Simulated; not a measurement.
# BN₂ (sextet): trial inputs and their diagnosis

2 inputs are run for BN₂ (sextet) as typed; the log has to tell whether the result can be used and what must change.

Computed with an electronic-structure code, Gaussian basis. Level: the settings change from run to run.

36 further runs of the same task are left out: 12 for a known fault of the program, 12 that didn't finish, 12 set aside as unsound or not needed.

## (1) The geometry

The geometry is a PBE0/def2-TZVP stationary point (not a proven minimum) of the parent state, kept for this charge and spin.

3 atoms, charge 0, spin multiplicity 6.

Atoms are counted from 1 here; the program's logs count them from 0.

Bond lengths: B1–N2 1.314 Å, N2–N3 1.170 Å. Angles: B1–N2–N3 180.0°.

## (2) Input 1

in.yaml

```yaml
crystal:
  periodic: [false, false, false]
  atoms:
    - {symbol: B, position_ang: [0.000000, 0.000000, 1.266000]}
    - {symbol: N, position_ang: [0.000000, 0.000000, -0.048200]}
    - {symbol: N, position_ang: [0.000000, 0.000000, -1.217800]}
basis:
  gaussian: {orbitals: cc-pVDZ}
magnetization: {spin_polarized: false, initial_magnetization: 5}
hamiltonian: {xc: pbe}
correlation: {method: fic_mrcisd_q, electrons: outside_noble_gas, active_space: {window: {electrons: 7, orbitals: 7}}}
accuracy: high
scf: {lower_state_search: full}
```

Started as:

```console
$ dft run in.yaml --threads 1 --pin off --events-out ev --progress --plain --max-ram 2393MiB
```

The log of the run:

```text
Error: invalid value for `correlation.active_space`: it starts from restricted Hartree–Fock orbitals; set hamiltonian.xc: hf without magnetization.spin_polarized
```

Wall time 0.06 s (1 thread of AMD EPYC, shared host).

Diagnosis: The run was refused. An active space is asked on a functional's orbitals. To mend it, start from Hartree-Fock.

## (3) Input 2

in.yaml

```yaml
crystal:
  periodic: [false, false, false]
  atoms:
    - {symbol: B, position_ang: [0.000000, 0.000000, 1.266000]}
    - {symbol: N, position_ang: [0.000000, 0.000000, -0.048200]}
    - {symbol: N, position_ang: [0.000000, 0.000000, -1.217800]}
basis:
  gaussian: {orbitals: 6-31G}
magnetization: {spin_polarized: false, initial_magnetization: 6}
correlation: {method: bccd_t, electrons: valence}
```

Launched as before.

The log of the run:

```text
Error: a molecule whose nuclei and cores have a total charge of 19 cannot have a net charge of 0 together with 6 unpaired electrons
```

Wall time 0.06 s (1 thread of AMD EPYC, shared host).

What is wrong: The run was refused. The number of unpaired electrons doesn't fit the electron count. To mend it, make charge and initial_magnetization agree.

## (4) Summary

| input | level | ended | cause | time |
| --- | --- | --- | --- | --- |
| 1 | MRCISD+Q(7,7)/cc-pVDZ | refused | an active space is asked on a functional's orbitals | 0.06 s |
| 2 | BCCD(T) on ROHF/6-31G | refused | the number of unpaired electrons doesn't fit the electron count | 0.06 s |

2 refused.
